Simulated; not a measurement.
C5H6, SMILES C#CC(=C)C, vertical energies of changing the electron count

Computed with the Python package of the program (0.2.0).

Notebook, run cell by cell (the value of a cell's last expression is shown):

**Cell 1**
```python
import dft as az
```

**Cell 2**
```python
def single_point(molecule, charge=0, unpaired=0):
    calc = molecule.calculation().basis(gaussian="def2-SVPD").functional("pbe0")
    if charge:
        calc = calc.charge(charge)
    if unpaired:
        calc = calc.spin("collinear", total=unpaired)
    report = calc.run().report
    if report["published_state_doubts"]:
        print("  doubts:", report["published_state_doubts"])
    return report["free_energy_ev"]
```

**Cell 3**
```python
geometry_ang = [
    ("C", (2.375, -0.4244, 0.53)),
    ("C", (1.2398, -0.1399, 0.2623)),
    ("C", (-0.1105, 0.1938, -0.0553)),
    ("C", (-0.4171, 1.469, -0.3383)),
    ("C", (-1.1441, -0.8948, -0.062)),
    ("H", (3.3823, -0.6754, 0.7673)),
    ("H", (0.3378, 2.2502, -0.3309)),
    ("H", (-1.4308, 1.7671, -0.5851)),
    ("H", (-0.8818, -1.666, -0.7941)),
    ("H", (-1.2116, -1.3636, 0.9255)),
    ("H", (-2.139, -0.516, -0.3194)),
]
system = az.Crystal.molecule()
for symbol, xyz in geometry_ang:
    system = system.atom(symbol, xyz)
```

**Cell 4**
```python
# delta-SCF style differences, no relaxation
parent = single_point(system, 0, 0)
cation = single_point(system, 1, 1)
print(f"E(N)   = {parent:.5f} eV")
print(f"E(N-1) = {cation:.5f} eV  (1 unpaired)")
print(f"vertical ionisation energy {cation - parent:.3f} eV")
anion = single_point(system, -1, 1)
print(f"E(N+1) = {anion:.5f} eV  (1 unpaired)")
print(f"vertical electron affinity {parent - anion:.3f} eV" + ("" if anion < parent else " (unbound in this basis)"))
print(f"fundamental gap IP - EA = {cation + anion - 2 * parent:.3f} eV")
```
Output:
```text
E(N)   = -5270.15237 eV
E(N-1) = -5261.13011 eV  (1 unpaired)
vertical ionisation energy 9.022 eV
E(N+1) = -5269.06492 eV  (1 unpaired)
vertical electron affinity -1.087 eV (unbound in this basis)
fundamental gap IP - EA = 10.110 eV
```

At this unrelaxed geometry removing an electron costs 9.02 eV and an added one is unbound in this basis (by 1.09 eV).

Reading the output:
- Total energies depend on the basis set; only differences at equal settings carry meaning.
- The geometry is a force-field or estimated start, not a minimum of this method, and the basis set is short of its limit. All parts are taken at fixed geometry, without zero-point energy. At an unrelaxed start these energies can be a whole eV from those at the minimum, and a small affinity can change sign.
- A negative electron affinity means that the anion is unbound here; its size hangs on the basis and tends to about zero as the basis grows, and so does its part in any gap built on it.
- The whole script took 24 s on 1 thread of AMD EPYC 7R43 64-Core Processor (Zen 3), with other jobs on the host, peak memory 0.42 GiB.
